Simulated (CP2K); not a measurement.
# A workflow on doublet CHP+, part 2 of 2

CP2K 2026.2.

## (4) Singlet neutral CHP: the energy at RPA@PBE/6-31G(d) (density fitting, spherical functions, minimax 1, quadrature points 10) (run 4)

calc.inp reads:

```
&GLOBAL
  PROJECT_NAME calc
  RUN_TYPE ENERGY
  PRINT_LEVEL MEDIUM
&END GLOBAL

&FORCE_EVAL
  METHOD QS
  &DFT
    BASIS_SET_FILE_NAME ./6_31gs.basis
    POTENTIAL_FILE_NAME POTENTIAL
    AUTO_BASIS RI_AUX LARGE
    SORT_BASIS EXP
    &QS
      METHOD GAPW
      EPS_DEFAULT 1.0E-10
    &END QS
    &MGRID
      CUTOFF 280
      REL_CUTOFF 50
      NGRIDS 4
    &END MGRID
    &POISSON
      PERIODIC NONE
      POISSON_SOLVER WAVELET
    &END POISSON
    &SCF
      SCF_GUESS ATOMIC
      EPS_SCF 1.0E-06
      MAX_SCF 150
      ADDED_MOS 3
      &DIAGONALIZATION
        ALGORITHM STANDARD
      &END DIAGONALIZATION
      &MIXING
        METHOD DIRECT_P_MIXING
        ALPHA 0.4
      &END MIXING
    &END SCF
    &XC
      &XC_FUNCTIONAL PBE
      &END XC_FUNCTIONAL
      &WF_CORRELATION
        &RI_RPA
          QUADRATURE_POINTS 10
          MINIMAX_QUADRATURE T
          &HF
            FRACTION 1
            &SCREENING
              EPS_SCHWARZ 1.0E-09
            &END SCREENING
            &MEMORY
              MAX_MEMORY 1750
            &END MEMORY
          &END HF
        &END RI_RPA
        MEMORY 1500
        &INTEGRALS
          ERI_METHOD OS
        &END INTEGRALS
        &LOW_SCALING
        &END LOW_SCALING
      &END WF_CORRELATION
    &END XC
    &PRINT
      &MOMENTS
        PERIODIC F
        REFERENCE COM
        MAX_MOMENT 1
      &END MOMENTS
      &MO ON
        ENERGIES T
        OCCUPATION_NUMBERS T
        NDIGITS 6
        &EACH
          QS_SCF 0
        &END EACH
        ADD_LAST NUMERIC
      &END MO
      &HIRSHFELD OFF
      &END HIRSHFELD
    &END PRINT
  &END DFT
  &SUBSYS
    &CELL
      ABC 9.2 9.2 9.2
      PERIODIC NONE
    &END CELL
    &COORD
      UNIT bohr
      C     -0.2590815     0.1130812    -0.1255534
      P      2.1717111    -0.9688248     1.0850996
      H     -1.9126296     0.8557436    -0.9595462
    &END COORD
    &TOPOLOGY
      &CENTER_COORDINATES
      &END CENTER_COORDINATES
    &END TOPOLOGY
    &KIND C
      BASIS_SET 6-31Gs
      POTENTIAL ALL
    &END KIND
    &KIND P
      BASIS_SET 6-31Gs
      POTENTIAL ALL
    &END KIND
    &KIND H
      BASIS_SET 6-31Gs
      POTENTIAL ALL
    &END KIND
  &END SUBSYS
&END FORCE_EVAL
```

On the command line:

```bash
$ OMP_NUM_THREADS=2 cp2k.psmp calc.inp > calc.out
```

What it wrote:

```text
CP2K| version string:                                       CP2K version 2026.2
 CP2K| Input file name                                                  calc.inp

 GLOBAL| Basis set file name                                      ./6_31gs.basis
 GLOBAL| Potential file name                                           POTENTIAL
 GLOBAL| Coordinate file name                                      __STD_INPUT__
 GLOBAL| Method name                                                        CP2K
 GLOBAL| Project name                                                       calc
 GLOBAL| Run type                                                         ENERGY
 GLOBAL| FFT library                                                       FFTW3
 GLOBAL| Diagonalization library                                       ScaLAPACK
 GLOBAL| Global print level                                               MEDIUM
 GLOBAL| Total number of message passing processes                             1
 GLOBAL| Number of threads for this process                                    2
 GLOBAL| CPU model name            Intel(R) Xeon(R) Platinum 8375C CPU @ 2.90GHz

 CELL| Volume [angstrom^3]:                                           778.688000
 CELL| Vector a [angstrom]:       9.200     0.000     0.000   |a| =     9.200000
 CELL| Vector b [angstrom]:       0.000     9.200     0.000   |b| =     9.200000
 CELL| Vector c [angstrom]:       0.000     0.000     9.200   |c| =     9.200000
 CELL| Angle (b,c), alpha [degree]:                                    90.000000
 CELL| Angle (a,c), beta  [degree]:                                    90.000000
 CELL| Angle (a,b), gamma [degree]:                                    90.000000
 CELL| Numerically orthorhombic:                                             YES
 CELL| Periodicity                                                          NONE

 GENERATE|  Preliminary Number of Bonds generated:                             0
 GENERATE|  Achieved consistency in connectivity generation.

 DFT| Spin restricted Kohn-Sham (RKS) calculation                            RKS
 DFT| Multiplicity                                                             1
 DFT| Number of spin states                                                    1
 DFT| Charge                                                                   0
 DFT| Self-interaction correction (SIC)                                       NO
 DFT| Cutoffs: density                                              1.000000E-10
 DFT|          gradient                                             1.000000E-10
 DFT|          tau                                                  1.000000E-10
 DFT|          cutoff_smoothing_range                               0.000000E+00
 DFT| XC density smoothing                                                  NONE
 DFT| XC derivatives                                                          PW

 FUNCTIONAL| PBE:

 QS| Method:                                                                GAPW
 QS| Density plane wave grid type                        NON-SPHERICAL FULLSPACE
 QS| Number of grid levels:                                                    4
 QS| Density cutoff [a.u.]:                                                140.0
 QS| Multi grid cutoff [a.u.]: 1) grid level                               140.0
 QS|                           2) grid level                                46.7
 QS|                           3) grid level                                15.6
 QS|                           4) grid level                                 5.2
 QS| Grid level progression factor:                                          3.0
 QS| Relative density cutoff [a.u.]:                                        25.0
 QS| Interaction thresholds: eps_pgf_orb:                                1.0E-05
 QS|                         eps_filter_matrix:                          0.0E+00
 QS|                         eps_core_charge:                            1.0E-12
 QS|                         eps_rho_gspace:                             1.0E-10
 QS|                         eps_rho_rspace:                             1.0E-10
 QS|                         eps_gvg_rspace:                             1.0E-05
 QS|                         eps_ppl:                                    1.0E-02
 QS|                         eps_ppnl:                                   1.0E-07
 QS| GAPW|      One center basis from orbital basis primitives
 QS| GAPW|                   eps_fit:                                    1.0E-04
 QS| GAPW|                   eps_iso:                                    1.0E-12
 QS| GAPW|                   eps_svd:                                    1.0E-08
 QS| GAPW|                   eps_cpc:                                    1.0E-10
 QS| GAPW|   atom-r-grid: quadrature:                                     GC_LOG
 QS| GAPW|      atom-s-grid:  max l :                                          4
 QS| GAPW|      max_l_rho0 :                                                   2

 ATOMIC KIND INFORMATION

  1. Atomic kind: C                                     Number of atoms:       1

     Orbital Basis Set                                                    6-31Gs

       Number of orbital shell sets:                                           4
       Number of orbital shells:                                               6
       Number of primitive Cartesian functions:                               11
       Number of Cartesian basis functions:                                   15
       Number of spherical basis functions:                                   14
       Norm type:                                                              2

[... 129 lines left out ...]
  Maximum angular momentum of the orbital basis functions:                     2

 MODULE QUICKSTEP: ATOMIC COORDINATES IN ANGSTROM

   Atom Kind Element         X             Y             Z       Z(eff)     Mass
      1    1 C     6      4.394350      4.689760      4.500340   6.0000  12.0107
      2    2 P    15      5.680670      4.117240      5.140990  15.0000  30.9738
      3    3 H     1      3.519330      5.082760      4.059010   1.0000   1.0079

 SCF PARAMETERS         Density guess:                                    ATOMIC
                        --------------------------------------------------------
                        max_scf:                                             150
                        max_scf_history:                                       0
                        max_diis:                                              4
                        --------------------------------------------------------
                        eps_scf:                                        1.00E-06
                        eps_scf_history:                                0.00E+00
                        eps_diis:                                       1.00E-01
                        eps_eigval:                                     1.00E-05
                        --------------------------------------------------------
                        level_shift [a.u.]:                             0.000000
                        added MOs                                         3    0
                        --------------------------------------------------------
                        Mixing method:                           DIRECT_P_MIXING
                        --------------------------------------------------------
                        No outer SCF

 PW_GRID| Information for grid number                                          1
 PW_GRID| Cutoff [a.u.]                                                    140.0
 PW_GRID| spherical cutoff:                                                   NO
 PW_GRID|   Bounds   1            -48      47                Points:          96
 PW_GRID|   Bounds   2            -48      47                Points:          96
 PW_GRID|   Bounds   3            -48      47                Points:          96
 PW_GRID| Volume element (a.u.^3)  0.5939E-02     Volume (a.u.^3)      5254.8472
 PW_GRID| Grid span                                                    FULLSPACE
 [... coarser grids ...]

 POISSON| Solver                                                         WAVELET
 POISSON| Wavelet| Scaling function                                           40
 POISSON| Periodicity                                                       NONE

 RI-RPA| using GPW style

  HFX_INFO| Replica ID:                                                        1
  HFX_INFO| FRACTION:                                               1.0000000000
  HFX_INFO| Interaction Potential:                                       COULOMB
  HFX_INFO| EPS_SCHWARZ:                                                 1.0E-09
  HFX_INFO| EPS_SCHWARZ_FORCES                                           1.0E-07
  HFX_INFO| EPS_STORAGE_SCALING:                                         1.0E+00
  HFX_INFO| NBINS:                                                            64
  HFX_INFO| BLOCK_SIZE:                                                        1
  HFX_INFO| Number of periodic shells considered:                           NONE
  HFX_INFO| Number of periodic cells considered:                            NONE

 Extrapolation method: initial_guess

 Atomic guess: The first density matrix is obtained in terms of atomic orbitals
               and electronic configurations assigned to each atomic kind

 [... atomic calculations of the guess ...]

 Re-scaling the density matrix to get the right number of electrons
                  # Electrons              Trace(P)               Scaling factor
                           22                22.000                        1.000

 Number of electrons:                                                         22
 Number of occupied orbitals:                                                 11
 Number of molecular orbitals:                                                14

 Number of orbital functions:                                                 34
 Number of independent orbital functions:                                     34

 SCF WAVEFUNCTION OPTIMIZATION

  Step     Update method      Time    Convergence         Total energy    Change
  ------------------------------------------------------------------------------
     1 P_Mix/Diag. 0.40E+00    0.8     0.42884314      -379.9330620957 -3.80E+02
     2 P_Mix/Diag. 0.40E+00    0.5     0.30737988      -379.8535783071  7.95E-02
     3 P_Mix/Diag. 0.40E+00    0.5     0.26327326      -379.7988547148  5.47E-02
[... 6 lines of this table left out ...]
    10 P_Mix/Diag. 0.40E+00    0.5     0.30458674      -379.6968157917  2.76E-03
[... 130 lines of further cycles ...]
   141 P_Mix/Diag. 0.40E+00    0.5     0.30699066      -379.6893003307  6.71E-04
   142 P_Mix/Diag. 0.40E+00    0.5     0.30699066      -379.6899712681 -6.71E-04
   143 P_Mix/Diag. 0.40E+00    0.5     0.30699066      -379.6893003307  6.71E-04
[... 6 lines of this table left out ...]
   150 P_Mix/Diag. 0.40E+00    0.5     0.30699066      -379.6899712681 -6.71E-04

  Leaving inner SCF loop after reaching   150 steps.

  Electronic density on regular grids:        -14.8257666691        7.1742333309
  Core density on regular grids:               22.0000000000       -0.0000000000
  Hard and soft densities (Lebedev):          -27.8000781174      -20.6258444443
  Total Rho_soft + Rho1_hard - Rho1_soft      -22.0000003422
  Total charge density (r-space):              -0.0000003422
  Total Rho_soft + Rho0_soft (g-space):        -0.0000009664

  Overlap energy of the core charge distribution:               0.00000608634330
  Self energy of the core charge distribution:               -178.13096045960103
  Core Hamiltonian energy:                                   -200.43815196114321
  Hartree energy:                                              52.74694147246208
  Exchange-correlation energy:                                 -8.64238986346329

  GAPW| Exc from hard and soft atomic rho1:                   -20.14160740351483
  GAPW| local Eh = 1 center integrals:                        -25.08380913919826

  Total energy:                                              -379.68997126811519

 *******************************************************************************
 *   ___                                                                       *
 *  /   \                                                                      *
 * [ABORT]                                                                     *
 *  \___/     SCF run NOT converged. To continue the calculation regardless,   *
 *    |             please set the keyword IGNORE_CONVERGENCE_FAILURE.         *
 *  O/|                                                                        *
 * /| |                                                                        *
 * / \                                                            qs_scf.F:702 *
 *******************************************************************************

 ===== Routine Calling Stack =====

            3 scf_env_do_scf
            2 qs_energies
            1 CP2K
```

It took 81 s on 2 threads of Intel Xeon Platinum 8375C at 2.90GHz (Ice Lake), shared host; peak memory 0.52 GiB.

The run stopped without converging.

Runs 5 to 6 aren't shown in full; the table further down has their settings and results.

## (5) The energy at RPA@PBE/6-31G(d) (density fitting, spherical functions, minimax 1, quadrature points 10) (run 7)

mol.inp reads:

```
&GLOBAL
   PROJECT_NAME mol
   RUN_TYPE ENERGY
   PRINT_LEVEL MEDIUM
&END

&FORCE_EVAL
   METHOD QUICKSTEP
   &DFT
      BASIS_SET_FILE_NAME ./6_31gs.basis
      POTENTIAL_FILE_NAME POTENTIAL
      AUTO_BASIS RI_AUX HUGE
      SORT_BASIS EXP
      CHARGE 1
      MULTIPLICITY 2
      LSD T
      &QS
         METHOD GAPW
         EPS_DEFAULT 1.0E-10
      &END
      &MGRID
         CUTOFF 280
         REL_CUTOFF 50
         NGRIDS 4
      &END
      &POISSON
         PERIODIC NONE
         POISSON_SOLVER WAVELET
      &END
      &SCF
         SCF_GUESS ATOMIC
         EPS_SCF 1.0E-06
         MAX_SCF 50
         &OT ON
            MINIMIZER DIIS
            PRECONDITIONER FULL_ALL
         &END
         &OUTER_SCF
            EPS_SCF 1.0E-06
            MAX_SCF 5
         &END
      &END
      &XC
         &XC_FUNCTIONAL PBE
         &END
         &WF_CORRELATION
            &RI_RPA
               QUADRATURE_POINTS 10
               MINIMAX_QUADRATURE T
               &HF
                  FRACTION 1
                  &SCREENING
                     EPS_SCHWARZ 1.0E-09
                     SCREEN_ON_INITIAL_P F
                  &END
                  &INTERACTION_POTENTIAL
                     POTENTIAL_TYPE COULOMB
                  &END
                  &MEMORY
                     MAX_MEMORY 1750
                  &END
               &END
            &END
            MEMORY 1500
            &INTEGRALS
               ERI_METHOD OS
            &END
            &LOW_SCALING
            &END
         &END
      &END
      &PRINT
         &MOMENTS
            PERIODIC F
            REFERENCE COM
            MAX_MOMENT 1
         &END
         &MO_CUBES
            NLUMO 1
            NHOMO -1
            WRITE_CUBE F
         &END
         &HIRSHFELD OFF
         &END
      &END
   &END
   &SUBSYS
      &CELL
         ABC [angstrom] 9.2 9.2 9.2
         PERIODIC NONE
      &END
      &COORD
         UNIT bohr
         C     -0.2590815     0.1130812    -0.1255534
         P      2.1717111    -0.9688248     1.0850996
         H     -1.9126296     0.8557436    -0.9595462
      &END
      &TOPOLOGY
         &CENTER_COORDINATES
         &END
      &END
      &KIND C
         BASIS_SET 6-31Gs
         POTENTIAL ALL
      &END
      &KIND P
         BASIS_SET 6-31Gs
         POTENTIAL ALL
      &END
      &KIND H
         BASIS_SET 6-31Gs
         POTENTIAL ALL
      &END
   &END
&END
```

On the command line:

```bash
$ OMP_NUM_THREADS=2 cp2k.psmp -i mol.inp -o mol.out
```

What it wrote, cut to the lines that bear on the results:

```text
CP2K| version string:                                       CP2K version 2026.2
[...]
 GLOBAL| Method name                                                        CP2K
[...]
 GLOBAL| Run type                                                         ENERGY
[...]
 DFT| Spin unrestricted (spin-polarized) Kohn-Sham calculation               UKS
 DFT| Multiplicity                                                             2
[...]
 DFT| Charge                                                                   1
[...]
 FUNCTIONAL| PBE:
 QS| Method:                                                                GAPW
[...]
 QS| Density cutoff [a.u.]:                                                140.0
[...]
 QS| Relative density cutoff [a.u.]:                                        25.0
[...]
                             - Atoms:                                          3
[...]
                             - Spherical basis functions:                     34
[...]
 Number of electrons:                                                         11
[...]
     1 OT DIIS     0.15E+00    1.2     0.28330067      -367.2208501002 -3.67E+02
[...]
     9 OT DIIS     0.15E+00    0.8     0.00000060      -379.3688036404 -2.71E-10
  *** SCF run converged in     9 steps ***
[...]
  Overlap energy of the core charge distribution:               0.00000608634330
  Self energy of the core charge distribution:               -178.13096045960103
  Core Hamiltonian energy:                                   -200.90427254077247
  Hartree energy:                                              53.20899685665410
  Exchange-correlation energy:                                 -8.33297035776858
[...]
                     Mulliken Population Analysis
 #  Atom  Element  Kind  Atomic population (alpha,beta) Net charge  Spin moment
       1     C        1         3.328779     2.705169    -0.033947     0.623610
       2     P        2         7.346168     6.945637     0.708195     0.400532
       3     H        3         0.325053     0.349195     0.325753    -0.024142
 # Total charge and spin       11.000000    10.000000     1.000000     1.000000
[...]
  Dipole moment [Debye]
    X= -0.1155498E+01 Y=  0.5148858E+00 Z= -0.5809523E+00  Total=      1.3920446
[...]
 HOMO - LUMO gap [eV] :    0.401703
[...]
 ENERGY| Total FORCE_EVAL ( QS ) energy [hartree]           -379.090908275656204
[...]
```

It took 55 s on 2 threads of Intel Xeon Platinum 8375C at 2.90GHz (Ice Lake), shared host; peak memory 0.75 GiB.

## (6) Overview of the runs

```
run  integral approximation  iteration cap  partner    energy (Eh)  HOMO energy (eV)  LUMO energy (eV)  correlation energy (mEh)  wall time
  1                   SMALL             50   cation    -379.128695            -14.90            -14.50                    -380.4       56 s
  2                  MEDIUM            150     base  not converged                 –                 –                         –       82 s
  3                  MEDIUM             50   cation    -379.128695            -14.90            -14.50                    -380.4       56 s
  4                   LARGE            150     base  not converged                 –                 –                         –       81 s
  5                   LARGE             50   cation    -379.090732            -14.90            -14.50                    -342.4       54 s
  6                    HUGE            150     base  not converged                 –                 –                         –       79 s
  7                    HUGE             50   cation    -379.090908            -14.90            -14.50                    -342.6       55 s
```

## (7) Results

This closing draws on all 2 parts.

| quantity | value |
| --- | --- |
| run 7, RPA@PBE/6-31G*: total energy | -379.09091 Eh |
| run 7, RPA@PBE/6-31G*: HOMO energy (PBE Kohn–Sham orbitals) (highest over α and β) | -14.90 eV |
| run 7, RPA@PBE/6-31G*: LUMO energy (PBE Kohn–Sham orbitals) (lowest over α and β) | -14.50 eV |
| run 7, RPA@PBE/6-31G*: RPA correlation energy | -342.6 mEh |
| run 7, RPA@PBE/6-31G*: ⟨S²⟩ of the reference determinant | 0.753 |

In words: Over the runs the total energy spans 1.033 eV. All runs together took 7.7 min, the longest 82 s. 3 of the 7 runs did not end normally.
